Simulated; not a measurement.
# triplet SiH4S: levels of theory compared

We compute a comparison of 6 runs (U-wB97M-V/STO-3G, UBHLYP/STO-3G, UBLYP/STO-3G, USVWN5/STO-3G, UBCCD(T)/STO-3G, UCCSDT(Q)/STO-3G) of triplet SiH4S. 

The calculation is run with an electronic-structure code.

45 further runs of the same task are left out: 1 that didn't finish, 44 set aside as unsound or not needed.

## 1. The molecule

SiH4S has 6 atoms, charge 0, and is taken as a triplet. As SMILES of the parent species, `[SiH3]S`. The coordinates come from a PBE0-D4/def2-TZVP relaxation. That shape belongs to the parent species and isn't relaxed for this state.

Bond lengths: Si1–S2 2.137 Å, Si1–H3 1.485 Å, Si1–H4 1.482 Å, Si1–H5 1.485 Å, S2–H6 1.344 Å. Angles: Si1–S2–H6 94.7°, S2–Si1–H3 111.6°, S2–Si1–H4 104.8°, S2–Si1–H5 111.6°, H3–Si1–H4 110.0°, H3–Si1–H5 108.8°, H4–Si1–H5 110.0°.

## 2. The energy at U-wB97M-V/STO-3G (run 1)

Contents of in.yaml:

```yaml
crystal:
  periodic: [false, false, false]
  atoms:
    - symbol: Si
      position_ang: [-0.169800, -0.263400, -0.436000]
    - symbol: S
      position_ang: [0.907300, -0.012600, 1.392800]
    - symbol: H
      position_ang: [-1.629800, -0.074300, -0.241600]
    - symbol: H
      position_ang: [0.108600, -1.658300, -0.852500]
    - symbol: H
      position_ang: [0.299800, 0.681200, -1.481100]
    - symbol: H
      position_ang: [0.526100, 1.263300, 1.572300]
basis:
  gaussian: {orbitals: STO-3G}
accuracy: high
hamiltonian: {xc: {name: wB97M-V}}
magnetization: {spin_polarized: true, initial_magnetization: 2}
```

On the command line:

```
$ dft run in.yaml --threads 1 --pin off --max-ram 2610MiB --events-out events.jsonl --progress --plain --runs-dir runs
```

Output:

```text
Warning: RAYON_NUM_THREADS=1 ignored (pool sized by the plan → 1); use --threads N
Functional definition: wB97M-V
  name "wB97M-V"
  parameter omega = 0.3/bohr
  parameter cx = 0.15
  parameter cx01 = 1.007
  parameter cx10 = 0.259
  parameter css00 = 0.443
  parameter css04 = -1.437
  parameter css10 = -4.535
  parameter css20 = -3.390
  parameter css43 = 4.278
  parameter cos00 = 1.000
  parameter cos10 = 1.358
  parameter cos20 = 2.924
  parameter cos21 = -8.812
  parameter cos60 = -1.390
  parameter cos61 = 9.142
  parameter b = 6.0
  parameter c = 0.01
  gx(w, u) = 1 - cx + cx01*u + cx10*w
  gss(w, u) = css00 + css04*u^4 + css10*w + css20*w^2 + css43*w^4*u^3
  gos(w, u) = cos00 + cos10*w + (cos20 + cos21*u)*w^2 + (cos60 + cos61*u)*w^6
  exchange = spin_sum(e_x_unif_sr(omega)*gx(b97_w, b97_u_x)) + cx*exact_x_sr(omega) + exact_x_lr(omega)
  correlation = spin_sum(e_c_pw_mod_same_spin*gss(b97_w, b97_u_same))
      + integral(e_c_pw_mod_opposite_spin*gos(b97_w_opposite, b97_u_opposite)) + vv10(b, c)
388 factors; integrals over basis functions are off by at most 1.9e-8 eV
159 factors; integrals over basis functions are off by at most 1.5e-9 eV
mean field evaluation 1: about -18559.8820 eV, gradient 6.7e0 eV
mean field evaluation 2: about -18560.4605 eV, gradient 2.2e0 eV
mean field evaluation 4: about -18560.5643 eV, gradient 4.1e-1 eV
mean field evaluation 8: about -18560.5484 eV, gradient 3.9e-2 eV
mean field evaluation 16: about -18560.5486 eV, gradient 2.3e-4 eV
mean field evaluation 32: about -18560.4112 eV, gradient 1.4e0 eV
mean field -18560.54858920 eV, -682.0875798615 hartree, gradient 9.2e-8 eV, S^2 2.001767; 2 other end points of the search recorded, 0 dependent functions left out
reference -18560.54859180 eV, -682.0875799570 hartree; 18, 16 occupied and 4, 6 virtual orbitals, 388 factors
Total energy: -18560.54859180 eV, -682.0875799570 hartree
```

Wall time 31 s (1 thread of Arm Neoverse V2, shared host); peak memory 0.56 GiB.

## 3. The energy at UBHLYP/STO-3G (run 2)

Contents of input.yaml:

```yaml
basis:
  gaussian: {orbitals: STO-3G}
crystal:
  periodic: [false, false, false]
  atoms:
    - symbol: Si
      position_ang: [-0.169800, -0.263400, -0.436000]
    - symbol: S
      position_ang: [0.907300, -0.012600, 1.392800]
    - symbol: H
      position_ang: [-1.629800, -0.074300, -0.241600]
    - symbol: H
      position_ang: [0.108600, -1.658300, -0.852500]
    - symbol: H
      position_ang: [0.299800, 0.681200, -1.481100]
    - symbol: H
      position_ang: [0.526100, 1.263300, 1.572300]
magnetization: {spin_polarized: true, initial_magnetization: 2}
accuracy: high
hamiltonian: {xc: {name: BHLYP}}
```

On the command line:

```
$ dft run input.yaml --threads 1 --pin off --max-ram 2610MiB --events-out events.jsonl --progress --plain --runs-dir runs
```

Output:

```text
Warning: RAYON_NUM_THREADS=1 ignored (pool sized by the plan → 1); use --threads N
Functional definition: BHLYP
  name "BHLYP"
  parameter a = 0.5
  exchange = (1 - a)*b88_x + a*exact_x
  correlation = lyp_c
388 factors; integrals over basis functions are off by at most 1.9e-8 eV
mean field evaluation 1: about -18558.8047 eV, gradient 6.4e0 eV
mean field evaluation 2: about -18559.3921 eV, gradient 2.4e0 eV
mean field evaluation 4: about -18559.4921 eV, gradient 4.0e-1 eV
mean field evaluation 8: about -18559.5160 eV, gradient 4.7e-2 eV
mean field evaluation 16: about -18559.5162 eV, gradient 4.5e-6 eV
mean field -18559.51620750 eV, -682.0496405337 hartree, gradient 2.1e-8 eV, S^2 2.003394; 2 other end points of the search recorded, 0 dependent functions left out
reference -18559.51622639 eV, -682.0496412278 hartree; 18, 16 occupied and 4, 6 virtual orbitals, 388 factors
Total energy: -18559.51622639 eV, -682.0496412278 hartree
```

Wall time 2 s (1 thread of Arm Neoverse V2, shared host); peak memory 0.14 GiB.

Runs 3 to 5 aren't shown in full; the table further down has their settings and results.

## 4. A single-point energy at UCCSDT(Q)/STO-3G (run 6)

Contents of job.yaml:

```yaml
crystal:
  periodic: [false, false, false]
  atoms:
    - symbol: Si
      position_ang: [-0.169800, -0.263400, -0.436000]
    - symbol: S
      position_ang: [0.907300, -0.012600, 1.392800]
    - symbol: H
      position_ang: [-1.629800, -0.074300, -0.241600]
    - symbol: H
      position_ang: [0.108600, -1.658300, -0.852500]
    - symbol: H
      position_ang: [0.299800, 0.681200, -1.481100]
    - symbol: H
      position_ang: [0.526100, 1.263300, 1.572300]
basis:
  gaussian:
    orbitals: STO-3G
magnetization:
  spin_polarized: true
  initial_magnetization: 2
correlation:
  method: ccsdt_q
  frozen_orbitals: {H: 0, S: 5, Si: 5}
accuracy: high
scf:
  omitted_lower_state_checks: [cluster_reference, increment]
```

On the command line:

```
$ dft run job.yaml --threads 1 --pin off --max-ram 2610MiB --events-out events.jsonl --progress --plain --runs-dir runs
```

Output:

```text
Warning: RAYON_NUM_THREADS=1 ignored (pool sized by the plan → 1); use --threads N
[... 12 lines left out ...]
10 core orbitals not correlated: weight in the atoms' cores, before any rotation towards them, 1.000 or more for the frozen orbitals, at most 0.000 for the correlated occupied ones
[... 37 lines left out ...]
Total energy: -18528.89046690 eV, -680.9241653254 hartree
Checks for a lower state left out: cluster_reference, increment
```

Run time: 0.82 s. Hardware: 1 thread of Arm Neoverse V2, shared host.

## 5. Overview of the runs

```
run             level  frozen core orbitals  energy (Eh)   ⟨S²⟩  wall time
  1  U-wB97M-V/STO-3G                     –  -682.087580  2.002       31 s
  2     UBHLYP/STO-3G                     –  -682.049641  2.003        2 s
  3      UBLYP/STO-3G                     –  -681.960894  2.001        2 s
  4     USVWN5/STO-3G                     –  -679.403379  2.001      1.3 s
  5   UBCCD(T)/STO-3G                    10  -680.923851  2.009      0.3 s
  6  UCCSDT(Q)/STO-3G                    10  -680.924165  2.009     0.82 s
```

## 6. What came out

```
                                           quantity          value
                                run 6: total energy  -680.92417 Eh
run 6: correlation energy (10 core orbitals frozen)      -81.8 mEh
           run 6: ⟨S²⟩ of the reference determinant          2.009
                               run 6: T1 diagnostic          0.013
```

Totals of different functionals can't be ranked against each other. In runs 1, 2, 3, 4, 5, 6 the basis is minimal, so the values are rough. All runs together took 37 s, the longest 31 s.
